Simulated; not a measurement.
# Molecular dynamics of H8Si2

Input:

```yaml
crystal:
  periodic: [false, false, false]
  atoms:
    - { symbol: Si, position_ang: [-0.476826, -1.131381, -0.116577] }
    - { symbol: Si, position_ang: [0.381196, 1.378822, -0.017164] }
    - { symbol: H, position_ang: [0.110979, -2.158317, -1.034545] }
    - { symbol: H, position_ang: [-1.393872, -1.490418, 1.004453] }
    - { symbol: H, position_ang: [-1.387396, -0.339858, -1.069007] }
    - { symbol: H, position_ang: [0.750229, -0.35292, 0.614106] }
    - { symbol: H, position_ang: [0.841993, -1.461415, 0.948297] }
    - { symbol: H, position_ang: [1.493626, 2.017942, 0.760392] }
    - { symbol: H, position_ang: [0.60814, 1.569975, -1.478872] }
    - { symbol: H, position_ang: [-0.928066, 1.967673, 0.388917] }
basis:
  gaussian: { orbitals: def2-SVPD }
hamiltonian:
  xc: pbe0
  dispersion: d4
md:
  timestep: 0.5
  n_steps: 200
  ensemble: nve
  temperature: 300.0
  initial_velocities: maxwell_boltzmann
  seed: 5976
```

Launched with:

```bash
$ dft run input.yaml --threads 2 --pin off --max-ram 3072MiB --backend cpu --events-out ev --progress --plain --runs-dir out
```

It starts at the highest image of a converged band. Of that band: A structure lower than the first end lies on the path between it and the top, so the climb from that side starts below the end, which may itself be a saddle point or a shallow side well. Neighbouring images differ by up to 2.3 eV, so the band resolves the path poorly. A vibrational analysis at the climbing image gives one clearly imaginary mode, 1626i cm⁻¹: a first-order saddle point.

Output, in part (step lines, the closing report, with atoms numbered from 0):

```
md step     0: t =     0.00 fs  T =   300.0 K  F+E_penalty+E_count = -15869.71918634 eV  E_kin = 0.310224 eV  conserved = -15869.40896235 eV  (24 SCF iters)
md step     1: t =     0.50 fs  T =   295.6 K  F+E_penalty+E_count = -15869.71454398 eV  E_kin = 0.305629 eV  conserved = -15869.40891469 eV  (28 SCF iters)
md step     2: t =     1.00 fs  T =   282.4 K  F+E_penalty+E_count = -15869.70087517 eV  E_kin = 0.292069 eV  conserved = -15869.40880605 eV  (29 SCF iters)
md step     3: t =     1.50 fs  T =   262.3 K  F+E_penalty+E_count = -15869.67984854 eV  E_kin = 0.271198 eV  conserved = -15869.40865036 eV  (29 SCF iters)
md step     4: t =     2.00 fs  T =   237.3 K  F+E_penalty+E_count = -15869.65387556 eV  E_kin = 0.245407 eV  conserved = -15869.40846836 eV  (29 SCF iters)
md step     5: t =     2.50 fs  T =   210.3 K  F+E_penalty+E_count = -15869.62579060 eV  E_kin = 0.217509 eV  conserved = -15869.40828199 eV  (29 SCF iters)
md step     6: t =     3.00 fs  T =   184.1 K  F+E_penalty+E_count = -15869.59850388 eV  E_kin = 0.190392 eV  conserved = -15869.40811195 eV  (29 SCF iters)
md step     7: t =     3.50 fs  T =   161.2 K  F+E_penalty+E_count = -15869.57467637 eV  E_kin = 0.166703 eV  conserved = -15869.40797379 eV  (29 SCF iters)
[... lines left out ...]
Total energy: -15871.71873344 eV, -583.2749052165 hartree
Atom 0 at    -0.864213    -0.864132    -0.470582 Å, force     1.096622     1.144474     0.317885 eV/Å
Atom 1 at     0.245142     1.471741    -0.147309 Å, force    -1.170251    -1.130165     0.044629 eV/Å
Atom 2 at    -0.095486    -2.091774    -0.934286 Å, force    -0.039846     0.627289    -0.142600 eV/Å
Atom 3 at    -1.643923    -1.397293     0.663057 Å, force    -0.295240     0.164750     0.310174 eV/Å
Atom 4 at    -1.744649    -0.210284    -1.491717 Å, force    -0.069555    -0.498713    -0.143456 eV/Å
Atom 5 at     9.092396    -6.413659     7.962359 Å, force    -1.658255     0.530723     0.333592 eV/Å
Atom 6 at     8.325098    -6.168088     8.116721 Å, force     1.658252    -0.530722    -0.333596 eV/Å
Atom 7 at     0.715518     2.277296     1.046080 Å, force     0.338142    -0.695385    -0.145964 eV/Å
Atom 8 at     1.102026     1.581641    -1.360428 Å, force     0.148265     0.215077     0.052048 eV/Å
Atom 9 at    -1.071175     2.139782    -0.378605 Å, force    -0.008135     0.172671    -0.292713 eV/Å
Dipole moment:     0.065587    -0.053346     0.020814 e Å
```

The steps, from the saved trajectory:

```csv
time (fs),T (K),potential energy less start (eV),conserved less start (meV/atom)
0.0,300,0.000,0.00
3.0,184,0.121,0.09
6.0,149,0.157,0.12
9.0,412,-0.114,0.10
12.0,942,-0.663,0.15
15.0,1837,-1.590,-0.11
18.0,2420,-2.193,-0.09
21.0,2688,-2.470,0.01
24.0,2755,-2.538,0.10
27.0,2785,-2.570,-0.02
30.0,2842,-2.630,-0.10
33.0,2797,-2.582,0.03
36.0,2730,-2.511,0.12
39.0,2598,-2.375,0.09
42.0,2422,-2.195,-0.07
45.0,2258,-2.026,-0.10
48.0,2085,-1.845,0.10
51.0,2083,-1.842,0.19
54.0,2210,-1.975,0.09
57.0,2388,-2.160,-0.09
60.0,2566,-2.344,-0.12
63.0,2639,-2.418,0.10
66.0,2745,-2.526,0.17
69.0,2870,-2.657,0.04
72.0,2920,-2.710,-0.11
75.0,2885,-2.674,-0.11
78.0,2694,-2.474,0.10
81.0,2485,-2.258,0.15
84.0,2320,-2.088,0.02
87.0,2180,-1.945,-0.06
90.0,2129,-1.892,-0.04
93.0,2075,-1.834,0.13
96.0,2105,-1.866,0.11
99.0,2233,-1.999,-0.01
```

All steps were run. The conserved energy stayed within 0.2 meV per atom of its start (net change 0.13 meV per atom), so the integration is sound. The kinetic energy rose, since the run started high on the potential surface and went downhill. It ends in pieces (H2 + H6Si2), so much of that is their flight and rotation, not heat. A run of 0.1 ps of so small a system gives no equilibrium averages. The orbitals stay closed-shell, which can raise the energy where a bond breaks towards radicals; this wasn't checked here.

Between its relaxed ends the band would form Si1–H7, Si2–H6 and break Si1–Si2, H6–H7. These pairs go: Si1–H7 1.73 → 13.65 Å, Si2–H6 1.88 → 14.36 Å, Si1–Si2 2.65 → 2.61 Å, H6–H7 1.16 → 0.82 Å. In the last frame they stand as before the step (other bonds may differ from the relaxed reactants and products). Also parted: Si1–H6 1.63 → 14.18 Å. It ends as H2 + H6Si2. Pairs count as bonded within 1.25 times the sum of covalent radii (0.12 Å more for H–H).

Last frame:

```xyz
10
Properties=species:S:1:pos:R:3
Si -0.864 -0.864 -0.471
Si 0.245 1.472 -0.147
H -0.096 -2.092 -0.934
H -1.644 -1.397 0.663
H -1.745 -0.210 -1.492
H 9.092 -6.414 7.962
H 8.325 -6.168 8.117
H 0.716 2.277 1.046
H 1.102 1.582 -1.360
H -1.071 2.140 -0.379
```

The run took 3.1 min on 2 threads of Intel(R) Xeon(R) 6975P-C (Granite Rapids) (shared host), peak memory 0.28 GiB.
